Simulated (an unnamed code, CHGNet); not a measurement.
Elastic constant C44 (GPa) of 25 elemental metals, computed with the machine-learned potential CHGNet 0.3.0 (trained on PBE and PBE+U data) and with PBE (PAW; the unnamed code). The set holds measured phases with no doubt noted on the run or the magnetic state but for the caveats below. 5 more of the class have both values but aren't in it, for one of these reasons: built or high-temperature cells, doubts on the run or the magnetic state, unlike cells, values of zero, layered or molecular crystals. Solids without a value at one level (not run, failed, or a magnetic order lost), or held back for tests, aren't counted.

All rows, in order of the shift (worked out from unrounded values):

```json
[
 {"solid": "bcc K", "CHGNet 0.3.0": "3.59", "PBE": "2.77", "shift (%)": "-23"},
 {"solid": "bcc Rb", "CHGNet 0.3.0": "2.53", "PBE": "2.00", "shift (%)": "-21"},
 {"solid": "bcc Li", "CHGNet 0.3.0": "10.7", "PBE": "11.6", "shift (%)": "+8.1"},
 {"solid": "fcc Sr", "CHGNet 0.3.0": "8.14", "PBE": "9.95", "shift (%)": "+22"},
 {"solid": "fcc Pd", "CHGNet 0.3.0": "47.0", "PBE": "60.7", "shift (%)": "+29"},
 {"solid": "fcc Ni", "CHGNet 0.3.0": "102", "PBE": "133", "shift (%)": "+31"},
 {"solid": "fcc Pt", "CHGNet 0.3.0": "46.4", "PBE": "61.7", "shift (%)": "+33"},
 {"solid": "bcc Ba", "CHGNet 0.3.0": "7.68", "PBE": "10.4", "shift (%)": "+36"},
 {"solid": "fcc Ca", "CHGNet 0.3.0": "9.90", "PBE": "14.6", "shift (%)": "+47"},
 {"solid": "fcc Cu", "CHGNet 0.3.0": "53.1", "PBE": "80.6", "shift (%)": "+52"},
 {"solid": "fcc Ag", "CHGNet 0.3.0": "20.6", "PBE": "42.2", "shift (%)": "+105"},
 {"solid": "hcp Tl", "CHGNet 0.3.0": "3.31", "PBE": "7.22", "shift (%)": "+118"},
 {"solid": "fcc Rh", "CHGNet 0.3.0": "84.2", "PBE": "185", "shift (%)": "+120"},
 {"solid": "hcp Zn", "CHGNet 0.3.0": "14.1", "PBE": "32.1", "shift (%)": "+128"},
 {"solid": "hcp Lu", "CHGNet 0.3.0": "12.6", "PBE": "30.7", "shift (%)": "+143"},
 {"solid": "hcp Mg", "CHGNet 0.3.0": "7.34", "PBE": "18.4", "shift (%)": "+150"},
 {"solid": "fcc Ir", "CHGNet 0.3.0": "93.5", "PBE": "256", "shift (%)": "+173"},
 {"solid": "hcp Zr", "CHGNet 0.3.0": "8.01", "PBE": "26.6", "shift (%)": "+232"},
 {"solid": "hcp Y", "CHGNet 0.3.0": "7.51", "PBE": "25.4", "shift (%)": "+238"},
 {"solid": "fcc Au", "CHGNet 0.3.0": "8.88", "PBE": "30.3", "shift (%)": "+241"},
 {"solid": "fcc Al", "CHGNet 0.3.0": "6.68", "PBE": "27.7", "shift (%)": "+314"},
 {"solid": "fcc Pb", "CHGNet 0.3.0": "3.44", "PBE": "16.6", "shift (%)": "+383"},
 {"solid": "hcp Hf", "CHGNet 0.3.0": "10.0", "PBE": "53.8", "shift (%)": "+437"},
 {"solid": "hcp Os", "CHGNet 0.3.0": "45.6", "PBE": "258", "shift (%)": "+466"},
 {"solid": "α-phase Ga", "CHGNet 0.3.0": "5.44", "PBE": "35.9", "shift (%)": "+560"}
]
```

The shift from CHGNet 0.3.0 to PBE has a median of +120 %, and eight in ten lie between +13.8 % and +415 %; PBE is the larger in 23 of 25. Each level is at its own cell, so the shift holds the change of volume too.

The unnamed code's runs of these crystals have no spin polarisation, but for fcc Ni.

Density-functional runs with spin start from parallel moments for fcc Ni.

Spin–orbit coupling is left out, also for the solids with elements from indium on (fcc Pt, hcp Os, bcc Ba, hcp Tl, fcc Ir, hcp Hf, fcc Pb, hcp Lu, fcc Au); its size isn't shown.

Each level is taken at its own relaxed cell. The unnamed code's density-functional and Hartree–Fock values are scalar-relativistic unless marked +SOC, with PAW data made under PBE.
